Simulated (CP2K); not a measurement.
# H3O+ (oxonium) at Pade/SZV-MOLOPT-SR-GTH (core potential)

Aim: the energy change on altering one bond length of H3O+ (oxonium) at Pade/SZV-MOLOPT-SR-GTH (core potential), from 2 runs. 

The calculation is run with CP2K 2026.2.

5 further runs of the same task are left out: 1 that didn't finish, 4 set aside as unsound or not needed.

## Step 1: The molecule

H3O+: 4 atoms, total charge +1, spin state singlet. As SMILES, `[OH3+]`. Geometry: relaxed at PBE0-D4/def2-TZVP.

Bond lengths: O1–H2 0.978 Å, O1–H3 0.978 Å, O1–H4 0.978 Å. Angles: H2–O1–H3 113.0°, H2–O1–H4 113.0°, H3–O1–H4 113.0°.

## Step 2: The energy at Pade/SZV-MOLOPT-SR-GTH (core potential)

gas.inp reads:

```
&GLOBAL
    PROJECT gas
    RUN_TYPE ENERGY
    PRINT_LEVEL MEDIUM
&END GLOBAL

&FORCE_EVAL
    METHOD QS
    &DFT
        BASIS_SET_FILE_NAME BASIS_MOLOPT
        POTENTIAL_FILE_NAME GTH_POTENTIALS
        CHARGE 1
        MULTIPLICITY 1
        ! Quickstep
        &QS
            METHOD GPW
            EPS_DEFAULT 1.0E-10
        &END QS
        ! real-space grids
        &MGRID
            CUTOFF 400
            REL_CUTOFF 50
            NGRIDS 4
        &END MGRID
        &POISSON
            PERIODIC NONE
            POISSON_SOLVER MULTIPOLE
        &END POISSON
        &SCF
            SCF_GUESS ATOMIC
            EPS_SCF 1.0E-06
            MAX_SCF 50
            &OT ON
                MINIMIZER DIIS
                PRECONDITIONER FULL_ALL
            &END OT
            &OUTER_SCF
                EPS_SCF 1.0E-06
                MAX_SCF 8
            &END OUTER_SCF
        &END SCF
        ! exchange and correlation
        &XC
            &XC_FUNCTIONAL PADE
            &END XC_FUNCTIONAL
        &END XC
        ! extra output
        &PRINT
            &MOMENTS
                PERIODIC F
                REFERENCE COM
                MAX_MOMENT 1
            &END MOMENTS
            &MO_CUBES
                NLUMO 5
                NHOMO -1
                WRITE_CUBE F
            &END MO_CUBES
            &HIRSHFELD OFF
            &END HIRSHFELD
        &END PRINT
    &END DFT
    &SUBSYS
        &CELL
            ABC [angstrom] 7.6 8.4 8.6
            PERIODIC NONE
        &END CELL
        &COORD
            SCALED T
            O    0.53643224   0.46795298   0.49167674
            H    0.54131250   0.58404107   0.49957209
            H    0.45868750   0.43085893   0.40858140
            H    0.51352303   0.41595893   0.59141860
        &END COORD
        &KIND O
            BASIS_SET SZV-MOLOPT-SR-GTH-q6
            POTENTIAL GTH-PADE-q6
        &END KIND
        &KIND H
            BASIS_SET SZV-MOLOPT-SR-GTH-q1
            POTENTIAL GTH-PADE-q1
        &END KIND
    &END SUBSYS
&END FORCE_EVAL
```

The run is started by

```
$ OMP_NUM_THREADS=1 cp2k.psmp gas.inp > gas.out
```

The program printed:

```text
CP2K| version string:                                       CP2K version 2026.2
[...]
 GLOBAL| Method name                                                        CP2K
[...]
 GLOBAL| Run type                                                         ENERGY
[...]
 DFT| Spin restricted Kohn-Sham (RKS) calculation                            RKS
 DFT| Multiplicity                                                             1
[...]
 DFT| Charge                                                                   1
[...]
 FUNCTIONAL| PADE:
 QS| Method:                                                                 GPW
[...]
 QS| Density cutoff [a.u.]:                                                200.0
[...]
 QS| Relative density cutoff [a.u.]:                                        25.0
[...]
                             - Atoms:                                          4
[...]
                             - Spherical basis functions:                      7
[...]
 Number of electrons:                                                          8
[...]
     1 OT DIIS     0.15E+00    0.2     0.95698596       -14.8391686046 -1.48E+01
[...]
    21 OT DIIS     0.15E+00    0.2     0.00000040       -17.3517377570 -3.09E-12
  *** SCF run converged in    21 steps ***
[...]
  Overlap energy of the core charge distribution:               0.00000006175897
  Self energy of the core charge distribution:                -45.24336450478422
  Core Hamiltonian energy:                                     12.66975687412872
  Hartree energy:                                              19.32008778226075
  Exchange-correlation energy:                                 -4.09821797039842
  Total energy:                                               -17.35173775703420
[...]
                     Mulliken Population Analysis
 #  Atom  Element  Kind  Atomic population                           Net charge
       1     O        1          6.673036                             -0.673036
       2     H        2          0.442334                              0.557666
       3     H        2          0.442311                              0.557689
       4     H        2          0.442319                              0.557681
 # Total charge                              8.000000                  1.000000
[...]
  Dipole moment [Debye]
    X= -0.1955731E+01 Y=  0.6093761E+00 Z=  0.5668846E+00  Total=      2.1254607
[...]
 HOMO - LUMO gap [eV] :   14.953063
 ENERGY| Total FORCE_EVAL ( QS ) energy [hartree]            -17.351737757034197
[...]
```

Wall time 5.1 s (1 thread of Arm Neoverse V1, shared host); peak memory 0.48 GiB.

## Step 3: The distorted shape

job.inp reads:

```
&FORCE_EVAL
   METHOD Quickstep
   &DFT
      BASIS_SET_FILE_NAME BASIS_MOLOPT
      POTENTIAL_FILE_NAME GTH_POTENTIALS
      CHARGE 1
      MULTIPLICITY 1
      &QS
         METHOD GPW
         EPS_DEFAULT 1.0E-10
      &END QS
      &MGRID
         CUTOFF 400
         REL_CUTOFF 50
         NGRIDS 4
      &END MGRID
      &POISSON
         PERIODIC NONE
         POISSON_SOLVER MULTIPOLE
      &END POISSON
      &SCF
         SCF_GUESS ATOMIC
         EPS_SCF 1.0E-06
         MAX_SCF 50
         &OT ON
            MINIMIZER DIIS
            PRECONDITIONER FULL_ALL
         &END OT
         &OUTER_SCF
            EPS_SCF 1.0E-06
            MAX_SCF 8
         &END OUTER_SCF
      &END SCF
      &XC
         &XC_FUNCTIONAL PADE
         &END XC_FUNCTIONAL
      &END XC
      &PRINT
         &MOMENTS
            PERIODIC F
            REFERENCE COM
            MAX_MOMENT 1
         &END MOMENTS
         &MO_CUBES
            NLUMO 5
            NHOMO -1
            WRITE_CUBE F
         &END MO_CUBES
         &HIRSHFELD OFF
         &END HIRSHFELD
      &END PRINT
   &END DFT
   &SUBSYS
      &CELL
         ABC [angstrom] 7.7 8.4 8.7
         PERIODIC NONE
      &END CELL
      &COORD
         O      0.270577    -0.009973     0.054407
         H      0.307667     0.965167     0.122307
         H     -0.408890    -0.368290    -0.767380
         H      0.096467    -0.446723     0.912187
      &END COORD
      &TOPOLOGY
         &CENTER_COORDINATES
         &END CENTER_COORDINATES
      &END TOPOLOGY
      &KIND O
         BASIS_SET SZV-MOLOPT-SR-GTH-q6
         POTENTIAL GTH-PADE-q6
      &END KIND
      &KIND H
         BASIS_SET SZV-MOLOPT-SR-GTH-q1
         POTENTIAL GTH-PADE-q1
      &END KIND
   &END SUBSYS
&END FORCE_EVAL

&GLOBAL
   PROJECT job
   RUN_TYPE ENERGY
   PRINT_LEVEL MEDIUM
&END GLOBAL
```

The run is started by

```
$ OMP_NUM_THREADS=1 cp2k.psmp job.inp > job.out
```

The program printed:

```text
CP2K| version string:                                       CP2K version 2026.2
[...]
 GLOBAL| Method name                                                        CP2K
[...]
 GLOBAL| Run type                                                         ENERGY
[...]
 DFT| Spin restricted Kohn-Sham (RKS) calculation                            RKS
 DFT| Multiplicity                                                             1
[...]
 DFT| Charge                                                                   1
[...]
 FUNCTIONAL| PADE:
 QS| Method:                                                                 GPW
[...]
 QS| Density cutoff [a.u.]:                                                200.0
[...]
 QS| Relative density cutoff [a.u.]:                                        25.0
[...]
                             - Atoms:                                          4
[...]
                             - Spherical basis functions:                      7
[...]
 Number of electrons:                                                          8
[...]
     1 OT DIIS     0.15E+00    0.2     1.03541053       -15.1542296475 -1.52E+01
[...]
    20 OT DIIS     0.15E+00    0.2     0.00000042       -17.3566233882 -5.25E-12
  *** SCF run converged in    20 steps ***
[...]
  Overlap energy of the core charge distribution:               0.00000004124536
  Self energy of the core charge distribution:                -45.24336450478422
  Core Hamiltonian energy:                                     12.60028307479923
  Hartree energy:                                              19.35680843009850
  Exchange-correlation energy:                                 -4.07035042952482
  Total energy:                                               -17.35662338816595
[...]
                     Mulliken Population Analysis
 #  Atom  Element  Kind  Atomic population                           Net charge
       1     O        1          6.655833                             -0.655833
       2     H        2          0.455851                              0.544149
       3     H        2          0.432481                              0.567519
       4     H        2          0.455836                              0.544164
 # Total charge                              8.000000                  1.000000
[...]
  Dipole moment [Debye]
    X= -0.2178760E+01 Y=  0.4557481E+00 Z=  0.2327825E+00  Total=      2.2380548
[...]
 HOMO - LUMO gap [eV] :   12.179135
 ENERGY| Total FORCE_EVAL ( QS ) energy [hartree]            -17.356623388165954
[...]
```

Wall time 5.1 s (1 thread of Arm Neoverse V1, shared host); peak memory 0.49 GiB.

## Step 4: Summary of results

Level: Pade/SZV-MOLOPT-SR-GTH (core potential).

| quantity | value |
| --- | --- |
| first shape: total energy | -17.35174 Eh |
| first shape: HOMO energy | -19.71 eV |
| first shape: LUMO energy | -4.76 eV |
| first shape: HOMO–LUMO gap | 14.95 eV |
| distorted shape: total energy | -17.35662 Eh |
| distorted shape: HOMO energy | -19.01 eV |
| distorted shape: LUMO energy | -6.83 eV |
| distorted shape: HOMO–LUMO gap | 12.18 eV |
| energy change with the O1–H3 bond stretched from 0.978 to 1.125 Å | -0.133 eV |

In words: With the O1–H3 bond stretched from 0.978 to 1.125 Å the energy falls by 0.13 eV (12.8 kJ/mol). The first shape isn't relaxed at this level, so the change isn't measured from a minimum. The minimal basis adds a large error of its own.
